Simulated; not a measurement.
Debugging a single point in a Gaussian basis of CH₅OSi (charge -1), SMILES CO[SiH2-] (the Python package of the program (0.2.0)).

`run_energy.py`
```python
"""Single point of CH5OSi(-) in a Gaussian basis."""

import warnings

import dft as az
from ase import Atoms

BASIS = "def2-SVPD"
XC = "LC-wPBE"
NET_CHARGE = -1

warnings.simplefilter("ignore", az.DeckWarning)

atoms = Atoms(["C", "O", "Si", "H", "H", "H", "H", "H"], positions=[
    (1.9736, 0.17253, -0.19577),
    (0.08712, -1.51856, -1.07543),
    (-2.89804, -0.99663, -0.23206),
    (1.64102, 2.09568, -0.8891),
    (2.08377, 0.16516, 1.8725),
    (3.79924, -0.46222, -0.93219),
    (-3.63843, 1.55881, -1.11473),
    (-3.04828, -1.01477, 2.56697),
])
mol = az.Crystal.molecule_from_ase(atoms)

job = (
    mol.calculation()
    .basis(gaussian=BASIS)
    .functional(XC)
    .charge(NET_CHARGE)
)
print(job.to_yaml())
res = job.run(threads=1, pin="off")
data = res.report

print(f"E = {data['free_energy_ev']:.6f} eV = {data['free_energy_ev'] / 27.211386246:.7f} Ha")
print("converged:", data["converged"], " doubts:", data["published_state_doubts"] or "none")

field = data["mean_field"]
print("<S^2> =", round(abs(field["state"]["spin_squared"]), 4), " all-electron relativity setting:", field["relativity"])
print("passes:", field["passes"])
if "symmetry" in field:
    print("occupied orbitals by irrep:", field["symmetry"]["occupied"])
```

Output of `python run_energy.py`:
```text
crystal:
  periodic: [false, false, false]
  atoms:
    - { symbol: C, position_ang: [1.9736, 0.17253, -0.19577] }
    - { symbol: O, position_ang: [0.08712, -1.51856, -1.07543] }
    - { symbol: Si, position_ang: [-2.89804, -0.99663, -0.23206] }
    - { symbol: H, position_ang: [1.64102, 2.09568, -0.8891] }
    - { symbol: H, position_ang: [2.08377, 0.16516, 1.8725] }
    - { symbol: H, position_ang: [3.79924, -0.46222, -0.93219] }
    - { symbol: H, position_ang: [-3.63843, 1.55881, -1.11473] }
    - { symbol: H, position_ang: [-3.04828, -1.01477, 2.56697] }
basis:
  gaussian:
    orbitals: def2-SVPD
hamiltonian:
  xc: lc_wpbe
total_charge: -1.0

E = -11007.806780 eV = -404.5294378 Ha
converged: True  doubts: none
<S^2> = 0.0  all-electron relativity setting: none
passes: {'evaluations': 42, 'products': 88}
occupied orbitals by irrep: [{'A': 17}, {'A': 17}]
```

The script ran to its end, but the result can't be trusted. Why?

The fault: lengths in bohr are read as angstrom. Mended:

Script `run_energy.py`:
```python
"""Single point of CH5OSi(-) in a Gaussian basis."""

import warnings

import dft as az
from ase import Atoms

BASIS = "def2-SVPD"
XC = "LC-wPBE"
NET_CHARGE = -1

warnings.simplefilter("ignore", az.DeckWarning)

atoms = Atoms(["C", "O", "Si", "H", "H", "H", "H", "H"], positions=[
    (1.0444, 0.0913, -0.1036),
    (0.0461, -0.8036, -0.5691),
    (-1.5336, -0.5274, -0.1228),
    (0.8684, 1.109, -0.4705),
    (1.1027, 0.0874, 0.9909),
    (2.0105, -0.2446, -0.4933),
    (-1.9254, 0.8249, -0.5899),
    (-1.6131, -0.537, 1.3584),
])
mol = az.Crystal.molecule_from_ase(atoms)

job = (
    mol.calculation()
    .basis(gaussian=BASIS)
    .functional(XC)
    .charge(NET_CHARGE)
)
print(job.to_yaml())
res = job.run(threads=1, pin="off")
data = res.report

print(f"E = {data['free_energy_ev']:.6f} eV = {data['free_energy_ev'] / 27.211386246:.7f} Ha")
print("converged:", data["converged"], " doubts:", data["published_state_doubts"] or "none")

field = data["mean_field"]
print("<S^2> =", round(abs(field["state"]["spin_squared"]), 4), " all-electron relativity setting:", field["relativity"])
print("passes:", field["passes"])
if "symmetry" in field:
    print("occupied orbitals by irrep:", field["symmetry"]["occupied"])
```

After the fix:

Running `python run_energy.py` prints:
```text
crystal:
  periodic: [false, false, false]
  atoms:
    - { symbol: C, position_ang: [1.0444, 0.0913, -0.1036] }
    - { symbol: O, position_ang: [0.0461, -0.8036, -0.5691] }
    - { symbol: Si, position_ang: [-1.5336, -0.5274, -0.1228] }
    - { symbol: H, position_ang: [0.8684, 1.109, -0.4705] }
    - { symbol: H, position_ang: [1.1027, 0.0874, 0.9909] }
    - { symbol: H, position_ang: [2.0105, -0.2446, -0.4933] }
    - { symbol: H, position_ang: [-1.9254, 0.8249, -0.5899] }
    - { symbol: H, position_ang: [-1.6131, -0.537, 1.3584] }
basis:
  gaussian:
    orbitals: def2-SVPD
hamiltonian:
  xc: lc_wpbe
total_charge: -1.0

E = -11033.792564 eV = -405.4843977 Ha
converged: True  doubts: none
<S^2> = 0.0  all-electron relativity setting: none
passes: {'evaluations': 15, 'products': 14}
occupied orbitals by irrep: [{'A': 17}, {'A': 17}]
```

Reading the output:
- Total energies depend on the basis set; only differences at equal settings carry meaning.
- The geometry is a force-field or estimated start, not a minimum of this method, and the basis set is short of its limit.
- The whole script took 2.9 s on 1 thread of Arm Neoverse V2, on a shared host, peak memory 0.23 GiB.
